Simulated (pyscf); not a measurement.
9 group-13 steps of one kind (four-centre exchange, closed-shell): barrier in kJ/mol, from the separated reactants or the lowest minimum found. Structures and frequencies: ωB97X-D3(BJ)/def2-SVP in PySCF. Functionals in def2-TZVP; the last column is ωB97M-D3(BJ)/def2-TZVP. Rows were drawn at random from the steps of this kind and element class whose saddle was verified and whose references are stable.

| step | PBE | PBE0-D3(BJ) | M06-2X | ωB97M-D3(BJ) |
|---|---|---|---|---|
| H₃C–Al [singlet] + H₂ → AlH [singlet] + CH₄ | 71.8 | 81.1 | 103.0 | 99.1 |
| H₂N–GaH₂ + HCl → H₂N–GaH–Cl + H₂ | 17.4 | 21.5 | 26.9 | 41.7 |
| F–SiH₃ + F–BH–F → F–B(F)–F + SiH₄ | 78.9 | 79.6 | 93.6 | 93.0 |
| H₂B–F + HCl -> F–BH–Cl + H₂ | 33.0 | 45.5 | 68.2 | 69.4 |
| HO–BH–OH + HCl -> HO–B(OH)–Cl + H₂ | 99.6 | 109.0 | 128.1 | 130.0 |
| BH₃ + HCl -> H₂B–Cl + H₂ | -15.1 | -1.7 | 21.8 | 21.9 |
| GaH₃ + HCl -> Cl–GaH₂ + H₂ | -14.1 | -6.5 | -0.3 | 14.5 |
| H₂Ga–SeH + HF → F–GaH–SeH + H₂ | 14.8 | 25.6 | 24.1 | 34.1 |
| H₂B–Cl + HCl → Cl–BH–Cl + H₂ | 32.3 | 42.0 | 64.7 | 65.5 |

Differences from the last column (kJ/mol): PBE: mean -27.8, median -28.6, mean size 27.8, lower in 9 of 9; PBE0-D3(BJ): mean -19.2, median -20.9, mean size 19.2, lower in 9 of 9; M06-2X: mean -4.3, median -1.2, mean size 5.3, lower in 7 of 9. PBE is closest for row 3 (14.1 kJ/mol apart) and farthest for row 6 (37.0 kJ/mol). PBE, r²SCAN and M06-2X carry no added dispersion term. The last column is a level with limits of its own. Each barrier is that of the saddle found. Elements up to Kr have no core potential and no relativistic terms here.
